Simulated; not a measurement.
`FC1(F)CCC1`. Charge 0, multiplicity 1. The structure was optimised at the PBE0-D4/def2-TZVP level.

```xyz
12

F    -0.160    1.807   -1.259
C    -0.141    0.512   -0.870
F    -0.379   -0.229   -1.986
C     1.088    0.029   -0.110
C     0.126   -0.726    0.837
C    -1.049    0.117    0.288
H     1.809   -0.548   -0.688
H     1.588    0.866    0.380
H     0.328   -0.640    1.903
H     0.034   -1.779    0.576
H    -1.972   -0.393    0.016
H    -1.272    0.983    0.912
```

**Question.** What is the dipole moment at PBE/def2-TZVPP? (Best estimate.)

**Answer.** Computed: 2.24 D, with components (0.35, -0.81, 2.06) D in this frame, pointing from negative to positive charge.

**Question.** And with r2SCAN, B3LYP, ωB97M-V? (Best estimate.)

**Answer.** The program gave: r2SCAN 2.33 D, B3LYP 2.40 D, ωB97M-V 2.39 D.

**Question.** Give the Mulliken charges with PBE, ωB97M-V, r2SCAN in def2-TZVPP. (An estimate is asked.)

**Answer.** Computed: 
```
atom    PBE  ωB97M-V  r2SCAN
  F1  -0.17    -0.20   -0.21
  C2   0.34     0.41    0.44
  F3  -0.17    -0.20   -0.21
  C4  -0.15    -0.22   -0.11
  C5  -0.14    -0.19   -0.07
  C6  -0.15    -0.22   -0.11
  H7   0.08     0.10    0.05
  H8   0.06     0.10    0.05
  H9   0.07     0.10    0.04
 H10   0.08     0.11    0.05
 H11   0.08     0.10    0.05
 H12   0.06     0.10    0.05
```

B3LYP here is the variant with VWN-RPA as its local correlation; programs differ in this.

Wall-clock times of runs on this molecule (12 atoms): PBE0-D4/def2-TZVPP single point, 2.7 s; B97M-V/def2-TZVPP single point, 9 s; wB97M-V/def2-TZVPP single point, 10 s; PBE0-D4/def2-TZVP relaxation, 15 s; PBE0-D4/def2-TZVP vibrational analysis, 2.9 min. They ran on 4 threads (processor not recorded). The program was a development build.
